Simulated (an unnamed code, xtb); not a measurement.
One start relaxed at several levels (xtb for GFN2-xTB, else the unnamed code in def2-TZVP; correlated levels with the program's default frozen cores; the unnamed code runs restricted): ethanethiol (intended: SMILES CCS), reference geometry (rough xTB geometry).

```xyz
9

C     -0.4430    -0.4633     0.7103
C      0.5912    -0.1418    -0.3507
S      0.5900     1.6293    -0.8054
H     -0.3763    -1.5144     0.9834
H     -1.4473    -0.2631     0.3423
H     -0.2743     0.1399     1.5996
H      1.6011    -0.3296     0.0141
H      0.4293    -0.7204    -1.2601
H     -0.6707     1.6634    -1.2335
```
Charge 0, spin multiplicity 1.

MP2 started from a stationary point reached with PBE0-D3(BJ)/def2-TZVP. Bonds are judged by distance (1.2 times the sum of covalent radii, 1.32 for bridging hydrogen, 1.5 where pieces are held stiffly; atoms across a flat four-ring of two O, N, S or halogen bridges, and doubly bridged s-block atoms, are not joined).

```csv
level,first stationary point,lowering from it (kcal/mol),final structure,point group,C–C bonds (Å),C–S bonds (Å),C–H bonds (Å),lowest mode (cm⁻¹),"rough cost (core-s, shared machine)"
GFN2-xTB,minimum,0.0,same bonds,C1,1.516,1.830,1.088 to 1.090,200,-
PBE0-D3(BJ),minimum,0.0,same bonds,C1,1.514,1.813,1.091 to 1.094,210,60
MP2,minimum,0.0,same bonds,C1,…,…,…,…,100 (from a pre-relaxed start)
```

Problem. Estimate the withheld MP2 entries.

Solution. 
- MP2, C–C bonds (Å): 1.519
- MP2, C–S bonds (Å): 1.816
- MP2, C–H bonds (Å): 1.090 to 1.093
- MP2, lowest mode (cm⁻¹): 211
